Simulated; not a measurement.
The same path of C₄H₃NO (9 atoms, charge 0, multiplicity 1) was run twice with different band settings.

Level of theory: RKS B3LYP-D4/6-31G* in the program.

Relaxed end points:

```xyz
9
Properties=species:S:1:pos:R:3
N 1.297 -2.513 0.021
C 0.693 -1.310 -0.038
C 0.131 -0.230 -0.028
C -0.494 0.980 -0.027
C -1.059 2.055 0.007
O -1.632 3.233 -0.099
H 2.308 -2.503 -0.065
H 0.877 -3.245 -0.542
H -2.032 3.486 0.752
```

```xyz
9
Properties=species:S:1:pos:R:3
N 1.381 -2.453 -0.328
C 0.734 -1.279 -0.199
C 0.163 -0.204 -0.149
C -0.479 0.995 -0.082
C -1.060 2.058 0.011
O -1.653 3.230 -0.036
H 2.241 -2.547 0.203
H 0.804 -3.286 -0.269
H -2.041 3.440 0.832
```

Common settings: movable images 9; climbing image yes; optimiser quadratic models (default); start path through a guess of the saddle point; force threshold 0.05 eV/Å; iteration limit 60; end points relaxed.

| run | spring |
| --- | --- |
| 1 | 5.0 eV/Å² |
| 2 | 2.0 to 10.0 eV/Å², energy-weighted |

Question: What does each run give, and how far can it be trusted?

Answer: Run 1: converged after 14 iterations, highest image 0.035 eV above the first end. A vibrational analysis at the climbing image gives one clearly imaginary mode, 415i cm⁻¹: a first-order saddle point.
Run 2: converged after 14 iterations, highest image 0.035 eV above the first end. Another band between the same ends (9 images) ends at a top of the same energy, where a vibrational analysis finds 1 clearly imaginary mode.

Wall time of the runs: B3LYP-D4/6-31G* relaxation (2 runs, 9 atoms), 23 to 36 s each; B3LYP-D4/6-31G* vibrational analysis, 67 s; B3LYP-D4/6-31G* path search (2 runs, 9 atoms), 3.9 min each. They ran on 2 threads of Intel Xeon 6975P-C (Granite Rapids). Each time covers all that its run computed. The hosts were shared with other jobs. The program was a development build.
